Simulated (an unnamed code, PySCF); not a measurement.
Stretching the H1–H2 bond in H2 (multiplicity 1 held). Energies count from the point at 0.744 Å.


R- and RO- levels are restricted; in cc, def2 and unpolarised 6-31G sets they are followed outwards from rest. Unrestricted levels (U-) break spin symmetry where that is lower. Full CI gives the lowest state of the spin. Levels need not reach the same state.

Rows in 6-31G* carry no dispersion term and start afresh at each structure (6-31G* with six Cartesian d functions).

Codes used: the unnamed code with Gaussian orbitals; PySCF for 6-31G* rows. Each number belongs to the level named beside it.

Energies in kJ/mol.

```json
[
 {"R (Å)": "0.595", "R-HF/6-31G*": "48", "U-r2SCAN/cc-pVTZ": "53", "R-B3LYP/cc-pVTZ": "54", "R-SCS-MP2/cc-pVTZ": "51", "FCI/cc-pVTZ": "53"},
 {"R (Å)": "0.670", "R-HF/6-31G*": "8", "U-r2SCAN/cc-pVTZ": "11", "R-B3LYP/cc-pVTZ": "11", "R-SCS-MP2/cc-pVTZ": "10", "FCI/cc-pVTZ": "11"},
 {"R (Å)": "0.744", "R-HF/6-31G*": "0", "U-r2SCAN/cc-pVTZ": "0", "R-B3LYP/cc-pVTZ": "0", "R-SCS-MP2/cc-pVTZ": "0", "FCI/cc-pVTZ": "0"},
 {"R (Å)": "0.818", "R-HF/6-31G*": "12", "U-r2SCAN/cc-pVTZ": "9", "R-B3LYP/cc-pVTZ": "9", "R-SCS-MP2/cc-pVTZ": "10", "FCI/cc-pVTZ": "9"},
 {"R (Å)": "0.893", "R-HF/6-31G*": "37", "U-r2SCAN/cc-pVTZ": "29", "R-B3LYP/cc-pVTZ": "29", "R-SCS-MP2/cc-pVTZ": "32", "FCI/cc-pVTZ": "29"},
 {"R (Å)": "1.004", "R-HF/6-31G*": "86", "U-r2SCAN/cc-pVTZ": "73", "R-B3LYP/cc-pVTZ": "73", "R-SCS-MP2/cc-pVTZ": "78", "FCI/cc-pVTZ": "72"},
 {"R (Å)": "1.116", "R-HF/6-31G*": "142", "U-r2SCAN/cc-pVTZ": "124", "R-B3LYP/cc-pVTZ": "124", "R-SCS-MP2/cc-pVTZ": "132", "FCI/cc-pVTZ": "121"},
 {"R (Å)": "1.302", "R-HF/6-31G*": "240", "U-r2SCAN/cc-pVTZ": "212", "R-B3LYP/cc-pVTZ": "211", "R-SCS-MP2/cc-pVTZ": "223", "FCI/cc-pVTZ": "202"},
 {"R (Å)": "1.488", "R-HF/6-31G*": "333", "U-r2SCAN/cc-pVTZ": "294", "R-B3LYP/cc-pVTZ": "293", "R-SCS-MP2/cc-pVTZ": "308", "FCI/cc-pVTZ": "275"},
 {"R (Å)": "1.711", "R-HF/6-31G*": "436", "U-r2SCAN/cc-pVTZ": "356", "R-B3LYP/cc-pVTZ": "379", "R-SCS-MP2/cc-pVTZ": "395", "FCI/cc-pVTZ": "342"},
 {"R (Å)": "2.009", "R-HF/6-31G*": "556", "U-r2SCAN/cc-pVTZ": "402", "R-B3LYP/cc-pVTZ": "472", "R-SCS-MP2/cc-pVTZ": "484", "FCI/cc-pVTZ": "400"},
 {"R (Å)": "2.381", "R-HF/6-31G*": "676", "U-r2SCAN/cc-pVTZ": "430", "R-B3LYP/cc-pVTZ": "555", "R-SCS-MP2/cc-pVTZ": "554", "FCI/cc-pVTZ": "435"},
 {"R (Å)": "2.976", "R-HF/6-31G*": "812", "U-r2SCAN/cc-pVTZ": "445", "R-B3LYP/cc-pVTZ": "637", "R-SCS-MP2/cc-pVTZ": "587", "FCI/cc-pVTZ": "450"}
]
```

Doubts at one or more of the structures used: a restricted determinant that unrestricted orbitals would lower (R-HF/6-31G*, R-B3LYP/cc-pVTZ, R-SCS-MP2/cc-pVTZ); a spin-contaminated determinant (U-r2SCAN/cc-pVTZ).
